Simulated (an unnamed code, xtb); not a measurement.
## Isomers of C4H9 in order of energy

4 gas-phase structures of C4H9, found in a search over its isomers (lower ones may exist). Each was relaxed with GFN2-xTB; where two conformers were screened, the lower at r2SCAN-D4/def2-SVP is listed:

A. `[CH2]C(C)C`, a doublet
B. `[CH2]CCC`, a doublet
C. `C[CH]CC`, a doublet
D. `C[C](C)C`, a doublet

Q: Which do you expect lowest at r2SCAN-D4/def2-SVP, and how would the others follow?

A: Calculated order at r2SCAN-D4/def2-SVP: D (0.0), C (5.1), A (8.5), B (8.8) kcal/mol. Less than 1 kcal/mol parts A and B, so the order within that pair means little.

Energies above the lowest of each column, in kcal/mol; the last columns are at B3LYP-D3(BJ)/def2-SVP geometries (a dash: not run or not comparable):

```json
{"structure": "D", "GFN2-xTB": "0.0", "HF/STO-3G": "0.0", "r2SCAN-D4/def2-SVP": "0.0", "B3LYP-D3(BJ)/def2-SVP": "0.0", "CCSD(T)/def2-SVP + ΔMP2/def2-TZVPP": "0.0"}
{"structure": "C", "GFN2-xTB": "5.4", "HF/STO-3G": "4.0", "r2SCAN-D4/def2-SVP": "5.1", "B3LYP-D3(BJ)/def2-SVP": "4.3", "CCSD(T)/def2-SVP + ΔMP2/def2-TZVPP": "3.5"}
{"structure": "A", "GFN2-xTB": "9.3", "HF/STO-3G": "7.3", "r2SCAN-D4/def2-SVP": "8.5", "B3LYP-D3(BJ)/def2-SVP": "7.6", "CCSD(T)/def2-SVP + ΔMP2/def2-TZVPP": "4.7"}
{"structure": "B", "GFN2-xTB": "10.4", "HF/STO-3G": "7.3", "r2SCAN-D4/def2-SVP": "8.8", "B3LYP-D3(BJ)/def2-SVP": "8.1", "CCSD(T)/def2-SVP + ΔMP2/def2-TZVPP": "–"}
```

Every level run on D puts it lowest or level with the lowest. Flexible structures stand in one conformer each, not always the lowest. Frequencies (B3LYP-D3(BJ)/def2-SVP) were run for A, C, D alone. Open shells are spin-unrestricted. ΔMP2 is the change of the MP2 energy from the smaller to the larger basis.

Over these structures GFN2-xTB departs from r2SCAN-D4/def2-SVP by 0.5 kcal/mol on average once a common shift is removed. The r2SCAN-D4/def2-SVP energy: about 3.3 s on a shared host (unnamed code).

Hardware for the timed runs behind this: 2 threads of Arm Neoverse V1. The machines were shared with other jobs. The unnamed code was a development build.
